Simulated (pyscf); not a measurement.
O=Nb(F)(F)–F + H₂ → O=NbH(F)–F + HF, a four-centre exchange (singlet surface; F–Nb, H–H broken, H–Nb, F–H formed). Structures and frequencies: ωB97X-D3(BJ)/def2-SVP in PySCF. Energies in kcal/mol from the separated reactants.

Small-basis levels: PySCF, no dispersion term, spherical d functions. 

Task: In single points HF/6-31G*+LANL2DZ puts the saddle at 54.4 kcal/mol and the reaction energy at +43.8 kcal/mol. Should these be trusted to within a few kcal/mol? Compare with ωB97M-D3(BJ)/def2-TZVP.

Result: ωB97M-D3(BJ)/def2-TZVP gives ΔE‡ = 35.7 kcal/mol and ΔE = +38.3 kcal/mol. HF/6-31G*+LANL2DZ lies 18.7 kcal/mol over it in the barrier and 5.5 kcal/mol over it in the reaction energy, so on this step it does not hold to within 3.0 kcal/mol. ωB97M-D3(BJ)/def2-TZVP has limits of its own. On the product side the descent ends in an adduct with a F–Nb contact, 7.4 kcal/mol under the separated species and 3.3 kcal/mol under the saddle at ωB97X-D3(BJ)/def2-TZVP. At ωB97M-D3(BJ) the saddle lies under the separated products, which points to a path from their complex (located at ωB97X-D3(BJ) alone), and parting the products costs more than the saddle. What is counted as broken (F–Nb) persists as a longer contact in the product adduct; parting that adduct is a step of its own. At the saddle there is also a short H–Nb contact that neither side keeps. One saddle was located; it need not be the lowest between these sides. In the def2 sets elements past Kr carry core potentials, without spin-orbit coupling.
